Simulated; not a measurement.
Born–Oppenheimer molecular dynamics of BH4NO (7 atoms, charge 0, multiplicity 1). It goes on from the last frame of an earlier run, with new velocities.

These are results of RKS B3LYP/cc-pVDZ, not measurements.

```yaml
ensemble: NVE (Milne-controlled integrator)
time_step: 0.5 fs
steps_asked: 166
starting_velocities_drawn_for: 700 K
seed: 355599
```

First frame:

```xyz
7
Properties=species:S:1:pos:R:3
B 0.079 -0.223 0.147
N -0.031 0.058 1.502
H -0.859 0.214 1.984
H 0.819 0.003 2.096
O 1.368 -0.310 -0.369
H 1.345 -0.295 -1.346
H -0.970 -0.323 -0.464
```

Question: What does the run give?

Answer: All steps were run.

| Quantity | Value |
| --- | --- |
| steps done | 166 |
| time covered | 83 fs |
| mean temperature over the second half | 453 K |
| spread of the potential energy over the second half | 8.7 meV per atom |
| mean potential energy of the second half above the start | 22.8 meV per atom |

The conserved energy stayed within 0.11 meV per atom of its start (net change -0.055 meV per atom), so the integration is sound. A run of 0.083 ps of so small a system gives no equilibrium averages.

Question: What happens to the structure?

Answer: The same pairs are bonded in the first frame and the last. Pairs count as bonded within 1.25 times the sum of covalent radii (0.12 Å more for H–H). Another seed would give other details.

Question: How do temperature and energy run in time?

Answer: 
```tsv
time (fs)	T (K)	potential energy less start (eV)	conserved less start (meV/atom)
0	700	0.000	0.00
6.5	390	0.200	-0.07
13	601	0.063	-0.07
19.5	332	0.237	-0.11
26	409	0.187	-0.05
32.5	466	0.151	-0.06
39	660	0.025	-0.06
45.5	346	0.229	-0.07
52	603	0.062	-0.08
58.5	279	0.272	-0.06
65	595	0.067	-0.07
71.5	457	0.157	-0.09
78	495	0.132	-0.05
```

The run took 97 s on 2 threads of AMD EPYC 7B13 (Zen 3), with other jobs on the host, peak memory 0.12 GiB.
